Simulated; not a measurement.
Job for the program: U-CCSD(T)/cc-pVDZ on NH3 (SMILES N), a point of a bond scan (R = 1.115 Å).

Input:
```yaml
crystal:
  periodic: [false, false, false]
  atoms:
    - {symbol: N, position_ang: [0.00036149, -0.00090697, 0.11164536]}
    - {symbol: H, position_ang: [-0.64416302, -0.81102599, -0.30224655]}
    - {symbol: H, position_ang: [-0.38383305, 0.96613361, -0.28865233]}
    - {symbol: H, position_ang: [1.02510412, -0.14785182, -0.30226397]}
basis:
  gaussian:
    orbitals: cc-pVDZ
correlation: {method: ccsd_t, electrons: outside_noble_gas}
scf: {omitted_lower_state_checks: [cluster_reference]}
magnetization: {spin_polarized: true, initial_magnetization: 0}
```

The log:

```
WARN dft: RAYON_NUM_THREADS=1 ignored (pool sized by the plan → 1); use --threads N
Functional definition: HF
these checks for a lower state are left out or cut short: cluster_reference
integrals: 0.01 GiB planned
271 factors; integrals over basis functions are off by at most 1.1e-3 eV
mean field: 0.05 GiB planned
mean field evaluation 1: about -1527.1251 eV, gradient 1.7e1 eV
mean field evaluation 2: about -1527.1248 eV, gradient 1.7e1 eV
mean field evaluation 4: about -1528.4538 eV, gradient 1.1e0 eV
mean field evaluation 8: about -1528.4645 eV, gradient 3.0e-3 eV
mean field -1528.46448543 eV, -56.1700338091 hartree, gradient 3.1e-6 eV, S^2 0.000000; 0 other end points of the search recorded, 0 dependent functions left out
1 core orbitals not correlated
reference -1528.46448543 eV, -56.1700338091 hartree; 4, 4 occupied and 24, 24 virtual orbitals, 271 factors
second order -5.26282000 eV of doubles, -0.00000000 eV of singles
coupled cluster: 0.06 GiB planned
cycle   1  -5.55347162 eV  change   -2.9e-1 eV  update   4.3e-2
cycle   2  -5.70864314 eV  change   -1.6e-1 eV  update   1.5e-2
cycle   3  -5.73144176 eV  change   -2.3e-2 eV  update   4.6e-3
cycle   4  -5.73213479 eV  change   -6.9e-4 eV  update   1.4e-3
cycle   5  -5.73199524 eV  change    1.4e-4 eV  update   5.5e-4
cycle   6  -5.73201708 eV  change   -2.2e-5 eV  update   1.9e-4
cycle   7  -5.73199074 eV  change    2.6e-5 eV  update   5.2e-5
cycle   8  -5.73197509 eV  change    1.6e-5 eV  update   1.2e-5
cycle   9  -5.73197645 eV  change   -1.4e-6 eV  update   2.0e-6
perturbative correction -0.12264030 eV, -0.0045069480 hartree
Total energy: -1534.31910219 eV, -56.3851870066 hartree
Checks for a lower state left out: cluster_reference
```

The run converged.

Cost: around 0.9 core-seconds (rough).
